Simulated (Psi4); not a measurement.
# SO2 (sulfur dioxide) at B2PLYP/aug-cc-pVDZ (density fitting, density fitting for correlation, sweep point 4)

What is the vertical ionisation energy of SO2 (sulfur dioxide) at B2PLYP/aug-cc-pVDZ (density fitting, density fitting for correlation, sweep point 4)? 

Program for the calculation: Psi4 1.11.

### Step 1. The molecule

SO2 has 3 atoms, charge 0, and is taken as a singlet. SMILES: `O=S=O`. The shape is that of a PBE0-D4/def2-TZVP optimisation.

Bond lengths: O1–S2 1.431 Å, S2–O3 1.431 Å. Angles: O1–S2–O3 118.9°.

### Step 2. The energy at B2PLYP/aug-cc-pVDZ (density fitting, density fitting for correlation, sweep point 4)

job.in reads:

```
memory 1.6 GB

molecule {
  O     -1.84138693     1.22057410    -0.86834805
  S      0.50931899     0.67535032     0.35298194
  O      1.33206795    -1.89592443     0.51536611
  units bohr
  symmetry c1
}

set {
  basis aug-cc-pVDZ
  reference rks
  puream true
  scf_type df
  dft_radial_points 99
  dft_spherical_points 590
  num_frozen_docc 7
}

e_tot, wfn = energy('b2plyp', return_wfn=True)
print_variables()
```

Launch:

```bash
$ psi4 -n 1 job.in job.out
```

job.out:

```text
[...]
  Running in c1 symmetry.
[...]
  Nuclear repulsion =  108.393821819493866
[...]
  Multiplicity = 1
[...]
  Nalpha       = 16
  Nbeta        = 16
[...]
    Number of basis functions: 73
[...]
   @DF-RKS iter   1:  -547.98812236817321    1.14289e-01   9.66036e-03 DIIS/ADIIS
[...]
   @DF-RKS iter   8:  -548.18143327967471   -4.66343e-09   3.08196e-07 DIIS
[...]
    Orbital Energies [Eh]
    ---------------------
    Doubly Occupied:
       1A    -90.397386     2A    -19.808907     3A    -19.808889
       4A     -8.573165     5A     -6.419565     6A     -6.418619
       7A     -6.414146     8A     -1.316019     9A     -1.214477
      10A     -0.745475    11A     -0.589861    12A     -0.587954
      13A     -0.578338    14A     -0.441169    15A     -0.440803
      16A     -0.403718
[...]
  @DF-RKS Final Energy:  -548.18143327967471
   => Energetics <=
    Nuclear Repulsion Energy =            108.3938218194938656
    One-Electron Energy =                -970.1792636278883037
    Two-Electron Energy =                 334.0756564319113409
    DFT Exchange-Correlation Energy =     -20.4716479031914709
    Empirical Dispersion Energy =           0.0000000000000000
    VV10 Nonlocal Energy =                  0.0000000000000000
    Total Energy =                       -548.1814332796745930
[...]
 Multipole Moments:
 ------------------------------------------------------------------------------------
     Multipole            Electronic (a.u.)      Nuclear  (a.u.)        Total (a.u.)
 ------------------------------------------------------------------------------------
 L = 1.  Multiply by 2.5417464519 to convert [e a0] to [Debye]
 Dipole X            :          0.4929511            0.0041056            0.4970567
 Dipole Y            :          0.5429293            0.0045215            0.5474508
 Dipole Z            :          0.0000000           -0.0000000            0.0000000
 Magnitude           :                                                    0.7394374
[...]
```

Run time: 6.9 s. Hardware: 1 thread of Intel Xeon at 2.70GHz, shared host; peak memory 0.59 GiB.

### Step 3. The doublet cation

calc.dat reads:

```
memory 1600 mb

molecule {
  1 2
  O     -1.84138693     1.22057410    -0.86834805
  S      0.50931899     0.67535032     0.35298194
  O      1.33206795    -1.89592443     0.51536611
  units au
  symmetry c1
}

set {
  basis aug-cc-pVDZ
  reference uks
  puream true
  scf_type df
  dft_radial_points 99
  dft_spherical_points 590
  num_frozen_docc 7
  maxiter 100
}

result, w = energy('b2plyp', return_wfn=True)
```

Launch:

```bash
$ psi4 calc.dat calc.out -n 1
```

calc.out:

```text
[...]
  Running in c1 symmetry.
[...]
  Nuclear repulsion =  108.393821819493866
[...]
  Multiplicity = 2
[...]
  Nalpha       = 16
  Nbeta        = 15
[...]
    Number of basis functions: 73
[...]
   @DF-UKS iter   1:  -547.50952349844238    5.92888e-01   9.32081e-03 ADIIS/DIIS
[...]
   @DF-UKS iter  11:  -547.73137386065662   -4.95983e-08   7.14151e-07 DIIS
[...]
   @S^2 Observed:                7.761914081E-01
[...]
    Orbital Energies [Eh]
    ---------------------
    Alpha Occupied:
       1A    -90.749673     2A    -20.177466     3A    -20.177450
       4A     -8.924579     5A     -6.769869     6A     -6.769048
       7A     -6.768272     8A     -1.665885     9A     -1.570049
      10A     -1.090262    11A     -0.940007    12A     -0.923764
      13A     -0.901536    14A     -0.785360    15A     -0.773763
      16A     -0.772120
    Alpha Virtual:
      17A     -0.399451    18A     -0.201045    19A     -0.174702
      20A     -0.136665    21A     -0.103730    22A     -0.080187
      23A     -0.059367    24A     -0.015249    25A     -0.007163
[...]
  @DF-UKS Final Energy:  -547.73137386065662
   => Energetics <=
    Nuclear Repulsion Energy =            108.3938218194938656
    One-Electron Energy =                -959.3420144415429149
    Two-Electron Energy =                 323.4978349038026408
    DFT Exchange-Correlation Energy =     -20.2810161424102340
    Empirical Dispersion Energy =           0.0000000000000000
    VV10 Nonlocal Energy =                  0.0000000000000000
    Total Energy =                       -547.7313738606566176
[...]
 Multipole Moments:
 ------------------------------------------------------------------------------------
     Multipole            Electronic (a.u.)      Nuclear  (a.u.)        Total (a.u.)
 ------------------------------------------------------------------------------------
 L = 1.  Multiply by 2.5417464519 to convert [e a0] to [Debye]
 Dipole X            :          0.4968062            0.0041056            0.5009117
 Dipole Y            :          0.5471305            0.0045215            0.5516519
 Dipole Z            :          0.0000000           -0.0000000            0.0000000
 Magnitude           :                                                    0.7451392
[...]
```

It took 11 s on 1 thread of Intel Xeon at 2.70GHz, shared host; peak memory 0.59 GiB.

### Step 4. What came out

Level: B2PLYP/aug-cc-pVDZ (density fitting, density fitting for correlation, sweep point 4), 7 core orbitals frozen.

| quantity | value |
| --- | --- |
| singlet SO2: total energy | -548.36994 Eh |
| singlet SO2: HOMO energy (SCF part's orbitals) | -10.99 eV |
| singlet SO2: LUMO energy (SCF part's orbitals) | -2.18 eV |
| singlet SO2: HOMO–LUMO gap (SCF part's orbitals) | 8.80 eV |
| doublet cation: total energy | -547.92287 Eh |
| doublet cation: HOMO energy (SCF part's orbitals) (highest over α and β) | -19.72 eV |
| doublet cation: LUMO energy (SCF part's orbitals) (lowest over α and β) | -13.53 eV |
| doublet cation: ⟨S²⟩ | 0.776 |
| vertical ionisation energy (to the doublet cation) | 12.165 eV |

Removing an electron at fixed nuclei costs 12.17 eV (281 kcal/mol). The negative HOMO energy of the first species, 10.99 eV, lies 1.18 eV below that difference.
